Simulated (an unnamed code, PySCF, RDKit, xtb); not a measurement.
**C3H3F3: a search for the lowest isomer**

Task: start from the formula C3H3F3, draw up candidate structures, narrow them down in stages, and characterise the one that lies lowest at 298.15 K.

The funnel: GFN2-xTB relaxations, single points with a density functional, relaxations at PBE0-D3(BJ)/def2-SVP, harmonic vibrations, and a last energy at a higher level. All values are calculated.

7 further runs of the same task are left out: 7 set aside as unsound or not needed.

**1. Possible bonding patterns**

All bonding patterns within simple valence rules are listed by program: one Lewis structure each, at most two rings and one unusual centre or charged pair. O–O, O–halogen and N–halogen bonds and N–N–N chains are not drawn. That gives 27 candidates.

c104 F/C=C(\F)CF; c113 FC[C]C(F)F (triplet); c145 F[C@H]1[C@H](F)[C@H]1F; c150 F[C]C(F)CF; c157 FCC=C(F)F; c176 F[C]C(F)CF (triplet); c231 F[C]CC(F)F (triplet); c266 C=C(F)C(F)F; c281 [CH]CC(F)(F)F; c286 C[C]C(F)(F)F (triplet); c321 CC(F)(F)[C]F; c345 F/C=C(/F)CF; c349 C=CC(F)(F)F; c376 C[C]C(F)(F)F; c378 [CH]C(F)(F)CF (triplet); c528 FC[C]C(F)F; c560 [CH][C@H](F)C(F)F (triplet); c656 F[C@H]1[C@@H](F)[C@H]1F; c665 [CH]CC(F)(F)F (triplet); c707 CC(F)(F)[C]F (triplet); c709 F/C=C\C(F)F; c745 [CH]C(F)(F)CF; c767 F/C=C/C(F)F; c813 F[C@@H]1CC1(F)F; c851 F[C]CC(F)F; c858 [CH][C@H](F)C(F)F; c961 CC(F)=C(F)F.

Candidates are built by distance geometry, with a force field where one applies, in up to four conformers (letters a to d). 6 starts with atoms placed at random are added, to find patterns that the rules miss.

**2. First filter: tight binding**

All 58 starts are relaxed the same way. One of them, c387 (atoms placed at random), in full:

start.xyz reads:

```xyz
9
c387
C     -1.032810    -0.662800    -1.255320
C     -0.171850    -2.069260    -0.523340
C     -0.067940     0.215770    -0.014380
F     -0.091990    -0.824110     0.992720
F      1.247260     0.755890    -0.462290
F     -1.437070    -0.785100     0.523150
H     -1.735620     0.558630    -1.638330
H      0.101640     0.131450    -1.449390
H     -0.305050    -0.711780    -2.151140
```

Started as:

```
$ xtb start.xyz --gfn 2 --opt
```

Standard output, shortened:

```text
* xtb version 6.7.1
[...]
          :  # basis functions                  27          :
[...]
          :  # electrons                        36          :
[...]
          :  Hamiltonian                  GFN2-xTB          :
[...]
          :  net charge                          0          :
          :  unpaired electrons                  0          :
[...]
   *** convergence criteria satisfied after 29 iterations ***
[...]
   *** GEOMETRY OPTIMIZATION CONVERGED AFTER 52 ITERATIONS ***
[...]
   *** convergence criteria satisfied after 3 iterations ***
[...]
         ::                     SUMMARY                     ::
         :::::::::::::::::::::::::::::::::::::::::::::::::::::
         :: total energy             -22.117530287239 Eh    ::
         :: gradient norm              0.000282242957 Eh/a0 ::
         :: HOMO-LUMO gap              4.984783177877 eV    ::
         ::.................................................::
         :: SCC energy               -22.271158011910 Eh    ::
         :: -> isotropic ES            0.031045368809 Eh    ::
         :: -> anisotropic ES          0.001186932031 Eh    ::
         :: -> anisotropic XC         -0.010925366032 Eh    ::
         :: -> dispersion             -0.003903782119 Eh    ::
         :: repulsion energy           0.153627724671 Eh    ::
         :: add. restraining           0.000000000000 Eh    ::
         :: total charge               0.000000000000 e     ::
         :::::::::::::::::::::::::::::::::::::::::::::::::::::
[...]
        18        2.0000           -0.4302865             -11.7087 (HOMO)
        19                         -0.2470991              -6.7239 (LUMO)
[...]
     #   Z          covCN         q      C6AA      α(0)
     1   6          3.756    -0.124    22.924     6.827
     2   6          2.746     0.132    25.096     8.203
     3   6          2.557     0.292    22.106     7.685
     4   9          0.787    -0.170    10.934     3.906
     5   9          0.788    -0.187    11.107     3.937
     6   9          0.789    -0.196    11.197     3.953
     7   1          0.925     0.088     1.900     2.156
     8   1          0.925     0.079     1.993     2.208
     9   1          0.925     0.088     1.903     2.157
[...]
     #   Z sym  total        # sym  WBO       # sym  WBO       # sym  WBO
 ---------------------------------------------------------------------------
     1   6      3.983 --     2      1.027     8      0.980     7      0.962
                             9      0.961
     2   6      3.885 --     3      1.710     1      1.027     6      0.973
     3   6      3.813 --     2      1.710     4      0.990     5      0.976
     4   9      1.152 --     3      0.990
     5   9      1.128 --     3      0.976
     6   9      1.109 --     2      0.973
     7   1      0.992 --     1      0.962
     8   1      0.994 --     1      0.980
     9   1      0.992 --     1      0.961
 ---------------------------------------------------------------------------
[...]
molecular dipole:
                 x           y           z       tot (Debye)
 q only:       -0.284       0.099      -1.082
   full:       -0.279       0.109      -1.106       2.913
molecular quadrupole (traceless):
[...]
          | TOTAL ENERGY              -22.117530287239 Eh   |
          | GRADIENT NORM               0.000282242957 Eh/α |
          | HOMO-LUMO GAP               4.984783177877 eV   |
           -------------------------------------------------
[...]
```

**3. What the search left**

57 of the 58 relaxations converged; 7 ended on a minimum already found. 50 distinct structures remain, the lowest 22 here:

```csv
label,start,SMILES after,spin,energy (kcal/mol),note
c349a,drawn,C=CC(F)(F)F,singlet,0.0,
c157a,drawn,FCC=C(F)F,singlet,2.6,
c961a,drawn and random,CC(F)=C(F)F,singlet,2.8,
c767a,drawn,F/C=C/C(F)F,singlet,3.7,
c709a,drawn,F/C=C\C(F)F,singlet,4.0,
c767b,drawn,F/C=C/C(F)F,singlet,4.4,
c266a,drawn,C=C(F)C(F)F,singlet,5.3,
c813a,drawn,F[C@@H]1CC1(F)F,singlet,6.3,
c345a,drawn,F/C=C(/F)CF,singlet,8.0,
c104b,drawn,F/C=C(\F)CF,singlet,8.0,
c345b,drawn,F/C=C(/F)CF,singlet,8.5,
c266b,drawn,C=C(F)C(F)F,singlet,8.5,
c145a,drawn,F[C@H]1[C@H](F)[C@H]1F,singlet,10.4,
c656a,drawn,F[C@H]1[C@@H](F)[C@H]1F,singlet,17.5,
c540,random,F.FC1(F)C=C1,singlet,52.8,fell apart
c851a,drawn,F[C]CC(F)F,singlet,60.3,
c851b,drawn,F[C]CC(F)F,singlet,62.8,
c321a,drawn,CC(F)(F)[C]F,singlet,63.8,
c376a,drawn,C[C]C(F)(F)F,singlet,66.2,
c150a,drawn,F[C]C(F)CF,singlet,67.7,
c528a,drawn,FC[C]C(F)F,singlet,69.1,
c150b,drawn,F[C]C(F)CF,singlet,69.3,
```

GFN2-xTB has no spin polarisation, so it can't rank spin states and is rough for open shells.

**4. Screening with a density functional**

A choice of the minima (the low ones first, few conformers of a pattern, up to a cap) and the lowest that fell apart get a single point at r2SCAN-D4/def2-SVP on the tight-binding geometry, and one at HF/STO-3G for comparison. The lowest singlets are also tried as triplets at the same geometry (label ending in t). The first, c349a:

input.yaml reads:

```yaml
crystal:
  periodic: [false, false, false]
  atoms:
    - {symbol: C, position_ang: [-1.849051, -0.421066, 1.382344]}
    - {symbol: C, position_ang: [-0.707937, -0.381444, 0.722567]}
    - {symbol: C, position_ang: [0.484865, -1.202321, 1.109279]}
    - {symbol: F, position_ang: [0.280617, -1.973548, 2.183945]}
    - {symbol: F, position_ang: [0.867600, -2.024009, 0.114857]}
    - {symbol: F, position_ang: [1.552002, -0.431208, 1.386576]}
    - {symbol: H, position_ang: [-2.687694, 0.180657, 1.081395]}
    - {symbol: H, position_ang: [-1.983135, -1.053774, 2.244658]}
    - {symbol: H, position_ang: [-0.536750, 0.238366, -0.144161]}
basis:
  gaussian: {orbitals: def2-SVP}
hamiltonian: {xc: r2scan, dispersion: d4}
scf: {lower_state_search: "off"}
```

Started as:

```
$ dft run input.yaml --threads 2 --pin off --max-ram 4350MiB --events-out events.jsonl --progress --plain --runs-dir runs
```

Standard output, shortened:

```text
Warning: RAYON_NUM_THREADS=2 ignored (pool sized by the plan → 2); use --threads N
Functional definition: r2SCAN
  name "r2SCAN"
[...]
1092 factors; their error is unknown
[...]
mean field -11296.14176759 eV, -415.1255531592 hartree, gradient 6.7e-6 eV, S^2 0.000000; 0 other end points of the search recorded, 0 dependent functions left out
reference -11296.14177375 eV, -415.1255533853 hartree; 24, 24 occupied and 75, 75 virtual orbitals, 1092 factors
Total energy: -11296.17944545 eV, -415.1269377948 hartree
Checks for a lower state left out: stability, starts, cluster_reference, orbital_swaps, neighbouring_geometries, increment
```

Wall time 1.2 s (2 threads of Arm Neoverse V2, shared host).

Relative energies in kcal/mol, each column from its lowest structure that stays in one piece:

```
 label                   SMILES     spin  GFN2-xTB  HF/STO-3G  r2SCAN-D4/def2-SVP
 c349a              C=CC(F)(F)F  singlet       0.0        0.0                 0.0
 c709a              F/C=C\C(F)F  singlet       4.0        8.9                14.7
 c767a              F/C=C/C(F)F  singlet       3.7        9.5                15.0
 c767b              F/C=C/C(F)F  singlet       4.4        9.4                15.1
 c266b              C=C(F)C(F)F  singlet       8.5       10.1                16.0
 c266a              C=C(F)C(F)F  singlet       5.3       10.0                17.0
 c157a                FCC=C(F)F  singlet       2.6        5.3                17.8
 c961a              CC(F)=C(F)F  singlet       2.8        1.2                18.0
 c813a          F[C@@H]1CC1(F)F  singlet       6.3        8.3                27.1
 c104b              F/C=C(\F)CF  singlet       8.0       13.9                27.5
 c345a              F/C=C(/F)CF  singlet       8.0       13.7                27.8
 c345b              F/C=C(/F)CF  singlet       8.5       15.3                29.4
 c145a   F[C@H]1[C@H](F)[C@H]1F  singlet      10.4       16.1                38.1
 c656a  F[C@H]1[C@@H](F)[C@H]1F  singlet      17.5       19.2                43.6
  c540             F.FC1(F)C=C1  singlet      52.8       84.0                55.1
c349at              C=CC(F)(F)F  triplet         –          –                98.3
c709at              F/C=C\C(F)F  triplet         –          –               113.9
```

**5. Refinement at PBE0-D3(BJ)/def2-SVP**

6 candidates are relaxed at PBE0-D3(BJ)/def2-SVP (chosen among the lowest in one piece). The first, c349a:

input.yaml: that of step 4 with these lines changed.

```diff
@@ -14,3 +14,4 @@
   gaussian: {orbitals: def2-SVP}
-hamiltonian: {xc: r2scan, dispersion: d4}
+hamiltonian: {xc: {name: PBE0}, dispersion: d3bj}
 scf: {lower_state_search: "off"}
+relax: {f_tol: 0.003}
```

Started as:

```
$ dft run input.yaml --threads 2 --pin off --max-ram 4350MiB --events-out events.jsonl --progress --plain --runs-dir runs
```

Standard output, shortened:

```text
Warning: RAYON_NUM_THREADS=2 ignored (pool sized by the plan → 2); use --threads N
[...]
Functional definition: PBE0
  name "PBE0"
[...]
1087 factors; integrals over basis functions are off by at most 2.5e-4 eV
[...]
mean field -11290.07099418 eV, -414.9024563511 hartree, gradient 2.5e-6 eV, S^2 0.000000; 0 other end points of the search recorded, 0 dependent functions left out
[...]
reference -11290.07101198 eV, -414.9024570052 hartree; 24, 24 occupied and 75, 75 virtual orbitals, 1087 factors
relax step   1: F+E_penalty+E_count = -11290.19464318 eV  Δ(F+E_penalty+E_count) = +0.000e0 eV  max|allowed force component| = 7.942e-1 eV/Å  Δτ_max = 0.0000 Å  (14 SCF iters, accepted)
[...]
relax step   6: F+E_penalty+E_count = -11290.22370003 eV  Δ(F+E_penalty+E_count) = -1.273e-7 eV  max|allowed force component| = 1.005e-2 eV/Å  Δτ_max = 0.0042 Å  (12 SCF iters, accepted)
[...]
Atom 0 at    -1.846856    -0.423455     1.385447 Å, force     0.000535    -0.001450    -0.002833 eV/Å
Atom 1 at    -0.693901    -0.389990     0.725248 Å, force    -0.001588    -0.000251     0.001309 eV/Å
Atom 2 at     0.495105    -1.208995     1.111452 Å, force    -0.000770     0.000963     0.000328 eV/Å
Atom 3 at     0.268224    -1.968872     2.183957 Å, force     0.000695    -0.001253     0.001015 eV/Å
Atom 4 at     0.862381    -2.019226     0.111829 Å, force    -0.000269     0.000543    -0.000067 eV/Å
Atom 5 at     1.545770    -0.426670     1.384708 Å, force     0.000299    -0.000016    -0.000177 eV/Å
Atom 6 at    -2.693788     0.190534     1.071215 Å, force     0.000976     0.000870     0.000544 eV/Å
Atom 7 at    -1.979410    -1.066009     2.259531 Å, force     0.000515     0.000597     0.000086 eV/Å
Atom 8 at    -0.537009     0.244336    -0.151926 Å, force    -0.000393    -0.000004    -0.000205 eV/Å
Dipole moment:    -0.404475     0.221654    -0.060349 e Å
Checks for a lower state left out: stability, starts, cluster_reference, orbital_swaps, neighbouring_geometries, increment
```

Wall time 9 s (2 threads of Arm Neoverse V2, shared host).

Energy change by step (eV): 0.0000, -0.0268, -0.0289, -0.0290, -0.0291, -0.0291, -0.0291.

After the run. Bond lengths: C1–C2 1.329 Å, C2–C3 1.495 Å, C3–F4 1.334 Å, C3–F5 1.338 Å, C3–F6 1.338 Å, C1–H7 1.092 Å, C1–H8 1.093 Å, C2–H9 1.094 Å. Some angles: C1–C2–C3 123.2°, C2–C3–F4 112.6°, C2–C3–F5 110.9°, C2–C3–F6 110.9°, F4–C3–F5 107.6°, F4–C3–F6 107.6°, F5–C3–F6 106.9°, C1–C2–H9 122.5°, C3–C2–H9 114.3°, C2–C1–H7 121.0°.

**6. After refinement**

```
label     spin  r2SCAN-D4/def2-SVP (kcal/mol)  PBE0-D3(BJ)/def2-SVP, relaxed (kcal/mol)  time
c349a  singlet                            0.0                                       0.0   9 s
c709a  singlet                           14.7                                      14.2   9 s
c767a  singlet                           15.0                                      14.4  14 s
c767b  singlet                           15.1                                      14.5  10 s
c266a  singlet                           17.0                                      14.6  24 s
c266b  singlet                           16.0                                      15.6   9 s
```

c349a: Bond lengths: C1–C2 1.329 Å, C2–C3 1.495 Å, C3–F4 1.334 Å, C3–F5 1.338 Å, C3–F6 1.338 Å, C1–H7 1.092 Å, C1–H8 1.093 Å, C2–H9 1.094 Å. Some angles: C1–C2–C3 123.2°, C2–C3–F4 112.6°, C2–C3–F5 110.9°, C2–C3–F6 110.9°, F4–C3–F5 107.6°, F4–C3–F6 107.6°, F5–C3–F6 106.9°, C1–C2–H9 122.5°, C3–C2–H9 114.3°, C2–C1–H7 121.0°.

c709a: Bond lengths: C1–C2 1.329 Å, C2–C3 1.488 Å, C1–F4 1.327 Å, C3–F5 1.354 Å, C3–F6 1.354 Å, C1–H7 1.094 Å, C2–H8 1.092 Å, C3–H9 1.102 Å. Some angles: C1–C2–C3 123.8°, C2–C1–F4 122.7°, C2–C3–F5 110.0°, C2–C3–F6 110.0°, F5–C3–F6 107.0°, C1–C2–H8 119.0°, C3–C2–H8 117.2°, C2–C1–H7 124.6°, F4–C1–H7 112.7°, C2–C3–H9 112.7°.

c767a: Bond lengths: C1–C2 1.328 Å, C2–C3 1.490 Å, C1–F4 1.323 Å, C3–F5 1.353 Å, C3–F6 1.354 Å, C1–H7 1.093 Å, C2–H8 1.093 Å, C3–H9 1.106 Å. Some angles: C1–C2–C3 122.1°, C2–C1–F4 122.3°, C2–C3–F5 111.0°, C2–C3–F6 110.2°, F5–C3–F6 107.9°, C1–C2–H8 120.5°, C3–C2–H8 117.4°, C2–C1–H7 124.3°, F4–C1–H7 113.4°, C2–C3–H9 112.5°.

c767b: Bond lengths: C1–C2 1.328 Å, C2–C3 1.485 Å, C1–F4 1.321 Å, C3–F5 1.354 Å, C3–F6 1.354 Å, C1–H7 1.096 Å, C2–H8 1.093 Å, C3–H9 1.105 Å. Some angles: C1–C2–C3 121.1°, C2–C1–F4 122.8°, C2–C3–F5 110.4°, C2–C3–F6 110.4°, F5–C3–F6 106.9°, C1–C2–H8 121.2°, C3–C2–H8 117.7°, C2–C1–H7 124.4°, F4–C1–H7 112.7°, C2–C3–H9 112.7°.

**7. Vibrations and thermal terms**

The lowest few in one piece go on as finalists (c767b, c266a, c266b drop out). Harmonic vibrations at PBE0-D3(BJ)/def2-SVP test each finalist and give the zero-point energy and the thermal terms. The first, c349a:

input.yaml reads:

```yaml
basis:
  gaussian: {orbitals: def2-SVP}
crystal:
  periodic: [false, false, false]
  atoms:
    - {symbol: C, position_ang: [-1.846856, -0.423455, 1.385447]}
    - {symbol: C, position_ang: [-0.693901, -0.389990, 0.725248]}
    - {symbol: C, position_ang: [0.495105, -1.208995, 1.111452]}
    - {symbol: F, position_ang: [0.268224, -1.968872, 2.183957]}
    - {symbol: F, position_ang: [0.862381, -2.019226, 0.111829]}
    - {symbol: F, position_ang: [1.545770, -0.426670, 1.384708]}
    - {symbol: H, position_ang: [-2.693788, 0.190534, 1.071215]}
    - {symbol: H, position_ang: [-1.979410, -1.066009, 2.259531]}
    - {symbol: H, position_ang: [-0.537009, 0.244336, -0.151926]}
total_charge: 0
hamiltonian: {xc: pbe0, dispersion: d3bj}
scf: {lower_state_search: "off"}
phonons: {}
```

Started as:

```
$ dft run input.yaml --threads 2 --pin off --max-ram 4350MiB --events-out events.jsonl --progress --plain --runs-dir runs
```

Standard output, shortened:

```text
Warning: RAYON_NUM_THREADS=2 ignored (pool sized by the plan → 2); use --threads N
[... 2 set-up lines as earlier in the session ...]
[...]
1087 factors; integrals over basis functions are off by at most 2.7e-4 eV
[...]
mean field -11290.10007339 eV, -414.9035249922 hartree, gradient 2.8e-6 eV, S^2 0.000000; 0 other end points of the search recorded, 0 dependent functions left out
[...]
reference -11290.10009126 eV, -414.9035256492 hartree; 24, 24 occupied and 75, 75 virtual orbitals, 1087 factors
[...]
1087 factors; integrals over basis functions are off by at most 2.7e-4 eV
mean field -11290.09981677 eV, -414.9035155619 hartree, gradient 1.4e-6 eV, S^2 0.000000; 0 other end points of the search recorded, 0 dependent functions left out
[...]
reference -11290.09983465 eV, -414.9035162190 hartree; 24, 24 occupied and 75, 75 virtual orbitals, 1087 factors
[...]
Atom 2 at     0.495105    -1.208995     1.111452 Å, force    -0.000743     0.000945     0.000312 eV/Å
Atom 3 at     0.268224    -1.968872     2.183957 Å, force     0.000687    -0.001245     0.001018 eV/Å
Atom 4 at     0.862381    -2.019226     0.111829 Å, force    -0.000274     0.000554    -0.000060 eV/Å
Atom 5 at     1.545770    -0.426670     1.384708 Å, force     0.000295    -0.000016    -0.000175 eV/Å
Atom 6 at    -2.693788     0.190534     1.071215 Å, force     0.000999     0.000853     0.000556 eV/Å
Atom 7 at    -1.979410    -1.066009     2.259531 Å, force     0.000511     0.000589     0.000101 eV/Å
Atom 8 at    -0.537009     0.244336    -0.151926 Å, force    -0.000385    -0.000027    -0.000179 eV/Å
Dipole moment:    -0.404476     0.221654    -0.060349 e Å
Vibrations: 95.01 272.88 322.26 437.92 528.16 561.28 646.07 730.07 839.54 991.78 1018.82 1026.03 1224.41 1230.55 1316.32 1333.13 1438.70 1762.70 3181.06 3219.68 3287.95 cm⁻¹, zero-point energy 1.578587 eV
Checks for a lower state left out: stability, starts, cluster_reference, orbital_swaps, neighbouring_geometries, increment
```

Wall time 63 s (2 threads of Arm Neoverse V2, shared host).

**8. Thermal terms of the finalists**

At 298.15 K and 1 atm, ideal gas, rigid rotor and harmonic oscillator:

```
label       SMILES     spin  point group  lowest mode (cm⁻¹)  zero-point (kcal/mol)  G − E (kcal/mol)
c349a  C=CC(F)(F)F  singlet           Cs                  95                   36.4              18.0
c709a  F/C=C\C(F)F  singlet           Cs                  55                   37.1              18.0
c767a  F/C=C/C(F)F  singlet           C1                 100                   36.9              17.7
```

Chiral structures get −RT ln 2 for their mirror image.

**9. Energies at the top level**

Each finalist gets a single point at CCSD(T)/def2-SVP + MP2/def2-TZVPP - MP2/def2-SVP.

c349a, CCSD(T)/def2-SVP:

input.yaml: that of step 7 with these lines changed.

```diff
@@ -1,3 +1 @@
-basis:
-  gaussian: {orbitals: def2-SVP}
 crystal:
@@ -14,5 +12,7 @@
     - {symbol: H, position_ang: [-0.537009, 0.244336, -0.151926]}
-total_charge: 0
-hamiltonian: {xc: pbe0, dispersion: d3bj}
-scf: {lower_state_search: "off"}
-phonons: {}
+basis:
+  gaussian:
+    orbitals: def2-SVP
+correlation:
+  method: ccsd_t
+  frozen_orbitals: {H: 0, C: 1, F: 1}
```

Started as:

```
$ dft run input.yaml --threads 2 --pin off --max-ram 4350MiB --events-out events.jsonl --progress --plain --runs-dir runs
```

Standard output, shortened:

```text
Warning: RAYON_NUM_THREADS=2 ignored (pool sized by the plan → 2); use --threads N
Functional definition: HF
  name "HF"
[...]
982 factors; integrals over basis functions are off by at most 1.4e-3 eV
[...]
mean field -11247.32294831 eV, -413.3314946410 hartree, gradient 3.6e-6 eV, S^2 0.000000; 0 other end points of the search recorded, 0 dependent functions left out
6 core orbitals not correlated: weight in the atoms' cores, before any rotation towards them, 1.000 or more for the frozen orbitals, at most 0.000 for the correlated occupied ones
reference -11247.32294831 eV, -413.3314946410 hartree; 18, 18 occupied and 75, 75 virtual orbitals, 982 factors
second order -25.58896952 eV of doubles, -0.00000000 eV of singles
cycle   1  -25.78506213 eV  change   -2.0e-1 eV  update   1.1e-1
[...]
cycle   9  -26.49196949 eV  change   -1.2e-6 eV  update   1.7e-5
perturbative correction -0.65532195 eV, -0.0240826375 hartree
Total energy: -11274.47023975 eV, -414.3291392003 hartree
```

It took 8.4 s on 2 threads of Arm Neoverse V2, shared host.

(Continued in part 2 of 2.)
